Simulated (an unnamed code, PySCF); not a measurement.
Wanted: the gas-phase enthalpy of formation of CC(=O)O at 298 K. Reaction (SMILES): CC(=O)O + 2 C (CH4) → C=O (CH2O) [formaldehyde] + CC (C2H6) + CO (CH4O) [methanol]; bond separation energy.

Structures are relaxed separately at B3LYP-D3(BJ)/def2-TZVP in the unnamed code, one conformer each, not searched for the lowest. Correlated levels leave the core frozen unless marked. UHF or UKS for open shells. Spin-orbit coupling is left out. No relativistic terms. Basis-set limits of correlation are two-point, X^-3; Hartree-Fock from the larger set. [CCSD(T)-MP2]/basis is that difference in the basis named. Thermal terms are rigid-rotor harmonic-oscillator values from B3LYP-D3(BJ) frequencies (PySCF) at 298.15 K and 1 atm. 1 Eh = 627.5095 kcal/mol. PBE is always shown; the other two functionals were drawn at random. The atomisation route leaves out scalar relativity and anharmonic zero-point terms, the atoms' spin-orbit terms, and in the frozen-core level the core correlation. Atomic data: G2/97 table in ASE.

Tabulated enthalpies of formation of the partners: C (CH4) -17.8 kcal/mol, ATcT 1.112; C=O (CH2O) -26.1 kcal/mol, ATcT 1.112; CC (C2H6) -20.0 kcal/mol, ATcT 1.112; CO (CH4O) -48.0 kcal/mol, ATcT 1.112. G2/97 and CRC values are older and not checked against later work.

```json
[
 {"level": "PBE/def2-TZVPD (unnamed code)", "computed ΔH of the reaction (kcal/mol)": "45.7", "ΔHf by atomisation and measured atoms (kcal/mol)": "-126.8"},
 {"level": "B3LYP-D3(BJ)/def2-TZVPD (unnamed code + dftd3)", "computed ΔH of the reaction (kcal/mol)": "44.1", "ΔHf by atomisation and measured atoms (kcal/mol)": "-101.2"},
 {"level": "wB97X-V/def2-TZVPD (unnamed code)", "computed ΔH of the reaction (kcal/mol)": "44.5", "ΔHf by atomisation and measured atoms (kcal/mol)": "-102.5"},
 {"level": "RI-MP2/CBS(cc-pVTZ,cc-pVQZ)+[CCSD(T)-MP2]/cc-pVTZ (unnamed code)", "computed ΔH of the reaction (kcal/mol)": "43.7", "ΔHf by atomisation and measured atoms (kcal/mol)": "-102.9"}
]
```

Derive ΔHf from the reaction at each level, and compare how far the levels part by the two routes.


The partners sum to -58.5 kcal/mol (products minus other reactants), so ΔHf = (-58.5 - ΔH):
- PBE/def2-TZVPD: -104.2; errors -0.8 by the reaction, -23.4 by atomisation
- B3LYP-D3(BJ)/def2-TZVPD: -102.6; errors +0.8 by the reaction, +2.2 by atomisation
- wB97X-V/def2-TZVPD: -103.0; errors +0.4 by the reaction, +0.9 by atomisation
- RI-MP2/CBS(cc-pVTZ,cc-pVQZ)+[CCSD(T)-MP2]/cc-pVTZ: -102.2; errors +1.2 by the reaction, +0.5 by atomisation
All levels span 2.0 kcal/mol by the reaction and 25.6 by atomisation; without PBE they span 0.8 and 1.7. The errors are against the measured -103.4 kcal/mol (G2/97 table).
